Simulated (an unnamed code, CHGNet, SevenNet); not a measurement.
# 1T (CdI2-type) TaSe2: properties by level of theory

```
level (code)              lattice constant a (Å)  lattice parameter c (Å)
------------------------  ----------------------  -----------------------
CHGNet 0.3.0 (CHGNet)                          ?                    6.772
SevenNet-0 (SevenNet)                          ?                    6.654
SevenNet-l3i5 (SevenNet)                   3.499                    6.860
PBE (unnamed code)                               3.497                        ?
PBEsol (unnamed code)                            3.429                        ?
PBE-D4 (unnamed code)                            3.452                    6.234
```

Q: Complete the blanks.

A: 
- CHGNet 0.3.0 (CHGNet), lattice constant a (Å): 3.507
- SevenNet-0 (SevenNet), lattice constant a (Å): 3.490
- PBE (unnamed code), lattice parameter c (Å): 6.961
- PBEsol (unnamed code), lattice parameter c (Å): 6.281

Caveats: the cell comes from a level without a dispersion term, which matters for the spacing of layers, chains or molecules (PBE, PBEsol, and CHGNet 0.3.0, SevenNet-0 and SevenNet-l3i5, which were trained on PBE and PBE+U data); the relaxation could not lower the start's symmetry, so the cell can be a saddle point above a distorted one (CHGNet 0.3.0, SevenNet-0, SevenNet-l3i5, PBE, PBEsol, PBE-D4). The unnamed code's density-functional and Hartree–Fock values are scalar-relativistic unless marked +SOC, with PAW data made under PBE.

Computed values are for the static lattice.
